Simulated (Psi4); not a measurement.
# C2H6S (ethanethiol): B3LYP/heavy-aug-cc-pVDZ (sweep point 3)

Aim: the vertical ionisation energy of C2H6S (ethanethiol) at B3LYP/heavy-aug-cc-pVDZ (sweep point 3), from 2 runs. 

The results are computed with Psi4 1.11.

**1. The system as given**

C2H6S: 9 atoms, total charge 0, spin state singlet. SMILES: `CCS`. The coordinates come from a PBE0-D4/def2-TZVP relaxation. This is one conformer, not always the lowest.

Bond lengths: C1–C2 1.514 Å, C2–S3 1.813 Å, C1–H4 1.091 Å, C1–H5 1.094 Å, C1–H6 1.093 Å, C2–H7 1.093 Å, C2–H8 1.092 Å, S3–H9 1.343 Å. Some angles: C1–C2–S3 114.1°, C1–C2–H7 110.8°, C1–C2–H8 111.5°, S3–C2–H7 104.0°, S3–C2–H8 109.1°, C2–C1–H4 111.0°, C2–C1–H5 110.6°, C2–C1–H6 111.0°, C2–S3–H9 96.8°, H7–C2–H8 106.9°.

**2. The energy at B3LYP/heavy-aug-cc-pVDZ (sweep point 3)**

job.py

```python
import psi4

psi4.set_memory('1600 MB')
psi4.set_num_threads(1)
psi4.core.set_output_file('psi4.out', False)

m = psi4.geometry("""
0 1
C     -0.681060     0.352580    -0.582130
C      0.639520    -0.221900    -0.114960
S      0.539160    -1.132170     1.449440
H     -1.434960    -0.430450    -0.679020
H     -0.564240     0.844440    -1.552390
H     -1.058220     1.094540     0.125580
H      1.015160    -0.960450    -0.827390
H      1.403980     0.552440    -0.028340
H      0.140660    -0.099050     2.209210
units angstrom
symmetry c1
""")

psi4.set_options({
    'basis': 'heavy-aug-cc-pVDZ',
    'puream': True,
    'scf_type': 'pk',
    'dft_radial_points': 99,
    'dft_spherical_points': 590,
})

E = psi4.energy('b3lyp', molecule=m)
print(f'total energy {E:.8f} hartree = {E * 27.211386:.5f} eV')
```

On the command line:

```console
$ python job.py
```

psi4.out:

```text
[...]
  Running in c1 symmetry.
[...]
  Nuclear repulsion =  107.631681041256968
[...]
  Multiplicity = 1
[...]
  Nalpha       = 17
  Nbeta        = 17
[...]
    Number of basis functions: 103
[...]
   @RKS iter   1:  -477.67196419805583   -5.56858e-02   7.98927e-03 DIIS/ADIIS
[...]
   @RKS iter   9:  -478.04292777463911   -8.31790e-09   2.11048e-07 DIIS
[...]
    Orbital Energies [Eh]
    ---------------------
    Doubly Occupied:
       1A    -88.877432     2A    -10.220964     3A    -10.188557
       4A     -7.939518     5A     -5.903744     6A     -5.900141
       7A     -5.893520     8A     -0.810110     9A     -0.709656
      10A     -0.611267    11A     -0.474624    12A     -0.439622
      13A     -0.414206    14A     -0.381202    15A     -0.360502
      16A     -0.326994    17A     -0.241259
[...]
  @RKS Final Energy:  -478.04292777463911
   => Energetics <=
    Nuclear Repulsion Energy =            107.6316810412569680
    One-Electron Energy =                -869.6230038597973362
    Two-Electron Energy =                 315.2486084953613954
    DFT Exchange-Correlation Energy =     -31.3002134514601913
    Empirical Dispersion Energy =           0.0000000000000000
    VV10 Nonlocal Energy =                  0.0000000000000000
    Total Energy =                       -478.0429277746391108
[...]
 Multipole Moments:
 ------------------------------------------------------------------------------------
     Multipole            Electronic (a.u.)      Nuclear  (a.u.)        Total (a.u.)
 ------------------------------------------------------------------------------------
 L = 1.  Multiply by 2.5417464519 to convert [e a0] to [Debye]
 Dipole X            :          1.8508442           -1.9318970           -0.0810528
 Dipole Y            :         -3.4368872            3.9724751            0.5355878
 Dipole Z            :          3.6616912           -4.0584054           -0.3967142
 Magnitude           :                                                    0.6714209
[...]
```

Standard output:

```text
total energy -478.04292777 hartree = -13008.21063 eV
```

It took 34 s on 1 thread of Intel Xeon at 2.70GHz, shared host; peak memory 0.79 GiB.

**3. The doublet cation at the same level**

job.py

```python
import psi4

psi4.set_memory('1600 MB')
psi4.set_num_threads(1)
psi4.set_output_file('output.dat', False)

geom = psi4.geometry("""
1 2
C     -0.681060     0.352580    -0.582130
C      0.639520    -0.221900    -0.114960
S      0.539160    -1.132170     1.449440
H     -1.434960    -0.430450    -0.679020
H     -0.564240     0.844440    -1.552390
H     -1.058220     1.094540     0.125580
H      1.015160    -0.960450    -0.827390
H      1.403980     0.552440    -0.028340
H      0.140660    -0.099050     2.209210
symmetry c1
""")

options = {'basis': 'heavy-aug-cc-pVDZ', 'reference': 'uks', 'puream': True, 'scf_type': 'pk', 'dft_radial_points': 99, 'dft_spherical_points': 590, 'maxiter': 100}
psi4.set_options(options)

e_tot, wfn = psi4.energy("B3LYP", return_wfn=True)
print('E =', round(e_tot, 9))
```

On the command line:

```console
$ python job.py
```

output.dat:

```text
[...]
  Running in c1 symmetry.
[...]
  Nuclear repulsion =  107.631681041256968
[...]
  Multiplicity = 2
[...]
  Nalpha       = 17
  Nbeta        = 16
[...]
    Number of basis functions: 103
[...]
   @UKS iter   1:  -477.36093275355154    2.55346e-01   7.70661e-03 ADIIS/DIIS
[...]
   @UKS iter  10:  -477.70314959426651   -3.45776e-08   4.64462e-07 DIIS
[...]
   @S^2 Observed:                7.536310313E-01
[...]
    Orbital Energies [Eh]
    ---------------------
    Alpha Occupied:
       1A    -89.225215     2A    -10.457968     3A    -10.389619
       4A     -8.282383     5A     -6.250484     6A     -6.242026
       7A     -6.238119     8A     -1.087066     9A     -0.961495
      10A     -0.840949    11A     -0.719811    12A     -0.670720
      13A     -0.661423    14A     -0.615780    15A     -0.574982
      16A     -0.571033    17A     -0.558880
    Alpha Virtual:
      18A     -0.230389    19A     -0.197781    20A     -0.145077
      21A     -0.124724    22A     -0.122845    23A     -0.113261
      24A     -0.093139    25A     -0.078197    26A     -0.074556
[...]
  @UKS Final Energy:  -477.70314959426651
   => Energetics <=
    Nuclear Repulsion Energy =            107.6316810412569680
    One-Electron Energy =                -860.5076067733307355
    Two-Electron Energy =                 306.2233190713975546
    DFT Exchange-Correlation Energy =     -31.0505429335903287
    Empirical Dispersion Energy =           0.0000000000000000
    VV10 Nonlocal Energy =                  0.0000000000000000
    Total Energy =                       -477.7031495942665060
[...]
 Multipole Moments:
 ------------------------------------------------------------------------------------
     Multipole            Electronic (a.u.)      Nuclear  (a.u.)        Total (a.u.)
 ------------------------------------------------------------------------------------
 L = 1.  Multiply by 2.5417464519 to convert [e a0] to [Debye]
 Dipole X            :          2.0873708           -1.9318970            0.1554738
 Dipole Y            :         -3.7260054            3.9724751            0.2464697
 Dipole Z            :          4.3315862           -4.0584054            0.2731808
 Magnitude           :                                                    0.3994336
[...]
```

The script printed:

```text
E = -477.703149594
```

Wall time 50 s (1 thread of Intel Xeon at 2.70GHz, shared host); peak memory 0.79 GiB.

**4. Summary of results**

Level: B3LYP/heavy-aug-cc-pVDZ (sweep point 3).

| quantity | value |
| --- | --- |
| singlet C2H6S: total energy | -478.04293 Eh |
| singlet C2H6S: dipole moment | 1.71 D |
| singlet C2H6S: HOMO energy | -6.56 eV |
| singlet C2H6S: LUMO energy | 0.02 eV |
| singlet C2H6S: HOMO–LUMO gap | 6.59 eV |
| doublet cation: total energy | -477.70315 Eh |
| doublet cation: HOMO energy (highest over α and β) | -15.21 eV |
| doublet cation: LUMO energy (lowest over α and β) | -11.92 eV |
| doublet cation: ⟨S²⟩ | 0.754 |
| vertical ionisation energy (to the doublet cation) | 9.246 eV |

The vertical ionisation energy comes to 9.25 eV (213 kcal/mol). The negative HOMO energy of the first species, 6.56 eV, lies 2.68 eV below that difference.
